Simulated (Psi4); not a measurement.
# UHF/aug-pcseg-2 (density fitting, sweep point 3) run of AlHClO (SMILES [O][AlH][Cl]), part 2 of 2

Psi4 1.11. Earlier steps stand in the parts before.

### Step 3. The distorted shape

Contents of input.inp:

```
memory 1600 MB

molecule mol {
  0 2
  O      0.325039    -1.252875     1.617594
  Al     0.118400     0.049000     0.015600
  Cl    -1.573200    -0.210600    -1.168800
  H      1.219700     1.137300    -0.217800
  units angstrom
  symmetry c1
}

set globals {
  basis aug-pcseg-2
  reference uhf
  puream true
  scf_type df
  maxiter 150
}

energy_value = energy('scf')
```

The run is started by

```bash
$ psi4 input.inp input.out -n 1
```

input.out:

```text
Psi4 1.11 release

   => Loading Basis Set <=

    Name: AUG-PCSEG-2
    Role: ORBITAL
    Keyword: BASIS

         ---------------------------------------------------------
                                   SCF
                              UHF Reference
                        1 Threads,   1525 MiB Core
         ---------------------------------------------------------

  ==> Geometry <==

    Molecular point group: c1
    Full point group: C1

    Geometry (in Angstrom), charge = 0, multiplicity = 2:

       Center              X                  Y                   Z               Mass
    ------------   -----------------  -----------------  -----------------  -----------------
         O            0.899939186173    -0.937044912467     1.805007839384    15.994914619570
         AL           0.693300186173     0.364830087533     0.203013839384    26.981538530000
         CL          -0.998299813827     0.105230087533    -0.981386160616    34.968852682000
         H            1.794600186173     1.453130087533    -0.030386160616     1.007825032230

  Running in c1 symmetry.

  Rotational constants: A =      0.67987  B =      0.11524  C =      0.09854 [cm^-1]
  Rotational constants: A =  20381.88900  B =   3454.89895  C =   2954.14663 [MHz]
  Nuclear repulsion =  111.625426149871615

  Charge       = 0
  Multiplicity = 2
  Electrons    = 39
  Nalpha       = 20
  Nbeta        = 19

  ==> Algorithm <==

  SCF Algorithm Type is DF.
  DIIS enabled.
  MOM disabled.
  Fractional occupation disabled.
  Guess Type is SAD.
  Energy threshold   = 1.00e-06
  Density threshold  = 1.00e-06
  Integral threshold = 1.00e-12

  ==> Primary Basis <==

  Basis Set: AUG-PCSEG-2
    Blend: AUG-PCSEG-2
    Number of shells: 55
    Number of basis functions: 169
    Number of Cartesian functions: 198
    Spherical Harmonics?: true
    Max angular momentum: 3

   => Loading Basis Set <=

    Name: (AUG-PCSEG-2 AUX)
    Role: JKFIT
    Keyword: DF_BASIS_SCF

  ==> Integral Setup <==

  DFHelper Memory: AOs need 0.080 GiB; user supplied 1.118 GiB.
  SCF_SUBTYPE=INCORE selected. In-core MEM_DF algorithm will be used.
  Using in-core AOs.

  ==> MemDFJK: Density-Fitted J/K Matrices <==

    J tasked:                   Yes
    K tasked:                   Yes
    wK tasked:                   No
    Memory [MiB]:              1144
    Algorithm:                 Core
    Schwarz Cutoff:           1E-12
    Mask sparsity (%):       1.5826
    Fitting Condition:        1E-10

   => Auxiliary Basis Set <=

  Basis Set: (AUG-PCSEG-2 AUX)
    Blend: DEF2-UNIVERSAL-JKFIT
    Number of shells: 107
    Number of basis functions: 351
    Number of Cartesian functions: 423
    Spherical Harmonics?: true
    Max angular momentum: 4

  Minimum eigenvalue in the overlap matrix is 3.3372534835E-04.
  Reciprocal condition number of the overlap matrix is 4.7328738672E-05.
    Using symmetric orthogonalization.

  ==> Pre-Iterations <==

  SCF Guess: Superposition of Atomic Densities via on-the-fly atomic UHF (no occupation information).

   -------------------------
    Irrep   Nso     Nmo
   -------------------------
     A        169     169
   -------------------------
    Total     169     169
   -------------------------

  ==> Iterations <==

                           Total Energy        Delta E     RMS |[F,P]|

   @DF-UHF iter SAD:  -775.62669621370890   -7.75627e+02   0.00000e+00
   @DF-UHF iter   1:  -776.41564909682427   -7.88953e-01   4.44441e-03 ADIIS/DIIS
   @DF-UHF iter   2:  -775.22664069962252    1.18901e+00   9.99812e-03 ADIIS/DIIS
   @DF-UHF iter   3:  -776.85324411863689   -1.62660e+00   1.48900e-03 ADIIS/DIIS
   @DF-UHF iter   4:  -776.91675018079547   -6.35061e-02   7.93348e-04 ADIIS/DIIS
   @DF-UHF iter   5:  -776.93753457267269   -2.07844e-02   1.86080e-04 ADIIS/DIIS
   @DF-UHF iter   6:  -776.93928243468213   -1.74786e-03   1.47768e-04 ADIIS/DIIS
   @DF-UHF iter   7:  -776.94104010048841   -1.75767e-03   1.24224e-04 ADIIS/DIIS
   @DF-UHF iter   8:  -776.94339310523026   -2.35300e-03   9.09742e-05 DIIS
   @DF-UHF iter   9:  -776.94547095546579   -2.07785e-03   5.93402e-05 DIIS
   @DF-UHF iter  10:  -776.94642644472981   -9.55489e-04   3.72355e-05 DIIS
   @DF-UHF iter  11:  -776.94670876852297   -2.82324e-04   1.85033e-05 DIIS
   @DF-UHF iter  12:  -776.94678023699214   -7.14685e-05   7.33921e-06 DIIS
   @DF-UHF iter  13:  -776.94678783117593   -7.59418e-06   3.82988e-06 DIIS
   @DF-UHF iter  14:  -776.94678866301331   -8.31837e-07   2.18116e-06 DIIS
   @DF-UHF iter  15:  -776.94678892949003   -2.66477e-07   1.86031e-06 DIIS
   @DF-UHF iter  16:  -776.94678909469440   -1.65204e-07   6.01810e-07 DIIS
  Energy and wave function converged.

  ==> Post-Iterations <==

   @Spin Contamination Metric:   1.619074168E-02
   @S^2 Expected:                7.500000000E-01
   @S^2 Observed:                7.661907417E-01
   @S   Expected:                5.000000000E-01
   @S   Observed:                5.000000000E-01

    Orbital Energies [Eh]
    ---------------------

    Alpha Occupied:

       1A   -104.799846     2A    -58.503361     3A    -20.585436
       4A    -10.563022     5A     -8.031203     6A     -8.030469
       7A     -8.030383     8A     -4.958268     9A     -3.276578
      10A     -3.274136    11A     -3.271581    12A     -1.281622
      13A     -1.103701    14A     -0.604851    15A     -0.603684
      16A     -0.528475    17A     -0.510814    18A     -0.508987
      19A     -0.493008    20A     -0.479258

    Alpha Virtual:

      21A      0.016809    22A      0.024265    23A      0.025717
      24A      0.030268    25A      0.048272    26A      0.054439
      27A      0.089008    28A      0.090939    29A      0.099987
      30A      0.102226    31A      0.107567    32A      0.110469
      33A      0.113634    34A      0.134153    35A      0.139616
      36A      0.146749    37A      0.159899    38A      0.163425
      39A      0.171339    40A      0.176875    41A      0.187519
      42A      0.198030    43A      0.205411    44A      0.209881
      45A      0.225598    46A      0.240632    47A      0.248223
      48A      0.256258    49A      0.260117    50A      0.275262
      51A      0.287813    52A      0.291701    53A      0.304172
      54A      0.323864    55A      0.327814    56A      0.342241
      57A      0.379047    58A      0.385602    59A      0.386310
      60A      0.401723    61A      0.414278    62A      0.429897
      63A      0.441250    64A      0.477427    65A      0.490639
      66A      0.506314    67A      0.513597    68A      0.533358
      69A      0.543607    70A      0.544171    71A      0.596554
      72A      0.612597    73A      0.642823    74A      0.646137
      75A      0.661282    76A      0.667157    77A      0.669698
      78A      0.690252    79A      0.694239    80A      0.712912
      81A      0.732372    82A      0.752510    83A      0.761401
      84A      0.787302    85A      0.799520    86A      0.809989
      87A      0.814273    88A      0.858154    89A      0.863721
      90A      0.899212    91A      0.900627    92A      0.960035
      93A      0.969236    94A      0.982417    95A      0.986126
      96A      1.010012    97A      1.041025    98A      1.044912
      99A      1.099847   100A      1.126939   101A      1.129846
     102A      1.176110   103A      1.203400   104A      1.237276
     105A      1.238401   106A      1.307623   107A      1.378055
     108A      1.442077   109A      1.569343   110A      1.667951
     111A      1.723113   112A      1.819896   113A      1.824752
     114A      1.871954   115A      1.901249   116A      1.958274
     117A      1.975722   118A      2.001355   119A      2.144550
     120A      2.146031   121A      2.201152   122A      2.284566
     123A      2.370311   124A      2.574471   125A      2.578311
     126A      2.584479   127A      2.593927   128A      2.686374
     129A      2.699738   130A      2.722292   131A      2.759987
     132A      2.791975   133A      2.807488   134A      2.923570
     135A      3.135027   136A      3.169097   137A      3.350599
     138A      3.409131   139A      3.418385   140A      3.579077
     141A      3.677728   142A      4.096375   143A      4.107162
     144A      4.147427   145A      4.150174   146A      4.189350
     147A      4.204941   148A      4.374491   149A      4.390260
     150A      4.445875   151A      4.473612   152A      4.475574
     153A      4.487589   154A      4.493879   155A      4.573841
     156A      4.583256   157A      4.613416   158A      4.717212
     159A      4.759558   160A      4.804218   161A      4.900556
     162A      5.429976   163A      6.627024   164A      6.634550
     165A      6.699817   166A      6.721796   167A      6.923637
     168A     10.825778   169A     34.049722

    Beta Occupied:

       1A   -104.799865     2A    -58.503918     3A    -20.541663
       4A    -10.563043     5A     -8.031250     6A     -8.030502
       7A     -8.030396     8A     -4.959234     9A     -3.277161
      10A     -3.274604    11A     -3.273265    12A     -1.108831
      13A     -1.099623    14A     -0.600680    15A     -0.516270
      16A     -0.498627    17A     -0.496361    18A     -0.454183
      19A     -0.449298

    Beta Virtual:

      20A      0.017127    21A      0.023893    22A      0.024727
      23A      0.030829    24A      0.048076    25A      0.055563
      26A      0.069293    27A      0.090973    28A      0.097238
      29A      0.102296    30A      0.106034    31A      0.108245
      32A      0.112208    33A      0.121155    34A      0.134168
      35A      0.147585    36A      0.159721    37A      0.161027
      38A      0.166028    39A      0.177150    40A      0.177912
      41A      0.187589    42A      0.197900    43A      0.206527
      44A      0.213159    45A      0.231181    46A      0.241150
      47A      0.256449    48A      0.260524    49A      0.270187
      50A      0.274618    51A      0.291247    52A      0.300418
      53A      0.307606    54A      0.327411    55A      0.331828
      56A      0.342777    57A      0.378939    58A      0.385626
      59A      0.390579    60A      0.402591    61A      0.414764
      62A      0.428916    63A      0.446005    64A      0.485656
      65A      0.494224    66A      0.506131    67A      0.520448
      68A      0.535502    69A      0.542053    70A      0.554002
      71A      0.599461    72A      0.625073    73A      0.644318
      74A      0.649189    75A      0.667132    76A      0.668683
      77A      0.674070    78A      0.694473    79A      0.695189
      80A      0.718768    81A      0.743726    82A      0.762940
      83A      0.774662    84A      0.787695    85A      0.806955
      86A      0.811389    87A      0.830192    88A      0.864337
      89A      0.874338    90A      0.899211    91A      0.901413
      92A      0.972868    93A      0.979164    94A      0.982612
      95A      0.989379    96A      1.009792    97A      1.041025
      98A      1.045364    99A      1.101617   100A      1.130040
     101A      1.130227   102A      1.174547   103A      1.207330
     104A      1.236659   105A      1.247466   106A      1.307643
     107A      1.385702   108A      1.442993   109A      1.570590
     110A      1.669447   111A      1.723456   112A      1.824400
     113A      1.826163   114A      1.903196   115A      1.904899
     116A      2.001145   117A      2.034201   118A      2.054757
     119A      2.154938   120A      2.182502   121A      2.212795
     122A      2.289725   123A      2.389152   124A      2.574636
     125A      2.578439   126A      2.584579   127A      2.596218
     128A      2.686545   129A      2.703078   130A      2.723031
     131A      2.760139   132A      2.833657   133A      2.836186
     134A      3.018189   135A      3.143931   136A      3.186763
     137A      3.350413   138A      3.408872   139A      3.421930
     140A      3.580884   141A      3.682585   142A      4.096383
     143A      4.107470   144A      4.149949   145A      4.149979
     146A      4.189232   147A      4.205968   148A      4.389761
     149A      4.424291   150A      4.446681   151A      4.522951
     152A      4.525041   153A      4.528379   154A      4.534024
     155A      4.581808   156A      4.590769   157A      4.645225
     158A      4.729173   159A      4.763533   160A      4.803920
     161A      4.903766   162A      5.429906   163A      6.721829
     164A      6.734541   165A      6.748572   166A      6.795082
     167A      6.964320   168A     10.825420   169A     34.049696

    Final Occupation by Irrep:
              A
    DOCC [    19 ]
    SOCC [     1 ]
    NA   [    20 ]
    NB   [    19 ]

  @DF-UHF Final Energy:  -776.94678909469440

   => Energetics <=

    Nuclear Repulsion Energy =            111.6254261498716147
    One-Electron Energy =               -1299.1970198293452086
    Two-Electron Energy =                 410.6248045847792127
    Total Energy =                       -776.9467890946943953

  UHF NO Occupations:
  HONO-2 :   18  A 1.9979631
  HONO-1 :   19  A 1.9955445
  HONO-0 :   20  A 1.0000000
  LUNO+0 :   21  A 0.0044555
  LUNO+1 :   22  A 0.0020369
  LUNO+2 :   23  A 0.0015939
  LUNO+3 :   24  A 0.0000148

Computation Completed

Properties will be evaluated at   0.000000,   0.000000,   0.000000 [a0]

Properties computed using the SCF density matrix

 Multipole Moments:

 ------------------------------------------------------------------------------------
     Multipole            Electronic (a.u.)      Nuclear  (a.u.)        Total (a.u.)
 ------------------------------------------------------------------------------------

 L = 1.  Multiply by 2.5417464519 to convert [e a0] to [Debye]
 Dipole X            :         -1.7279262            1.9576037            0.2296775
 Dipole Y            :         -0.1355884            0.9230810            0.7874925
 Dipole Z            :         -1.3515782            0.6903013           -0.6612769
 Magnitude           :                                                    1.0536524

 ------------------------------------------------------------------------------------

	total time  =          2 seconds =       0.03 minutes

    Psi4 run time: 0:00:02.53
```

Wall time 3.3 s (1 thread of Intel Xeon 6975P-C (Granite Rapids), shared host); peak memory 0.28 GiB.

### Step 4. Results

What follows sums up all 2 parts.

At UHF/aug-pcseg-2 (density fitting, sweep point 3):

```
                                                          quantity          value
                                         first shape: total energy  -776.98366 Eh
                                        first shape: dipole moment         1.52 D
                   first shape: HOMO energy (highest over α and β)      -12.75 eV
                    first shape: LUMO energy (lowest over α and β)        0.57 eV
                                                 first shape: ⟨S²⟩          0.758
                                     distorted shape: total energy  -776.94679 Eh
                                    distorted shape: dipole moment         2.68 D
               distorted shape: HOMO energy (highest over α and β)      -12.23 eV
                distorted shape: LUMO energy (lowest over α and β)        0.46 eV
                                             distorted shape: ⟨S²⟩          0.766
energy change with the O1–Al2 bond stretched from 1.729 to 2.075 Å       1.003 eV
```

**Reading.** With the O1–Al2 bond stretched from 1.729 to 2.075 Å the energy rises by 1.00 eV (23 kcal/mol). The first shape isn't relaxed at this level, so the change isn't measured from a minimum.
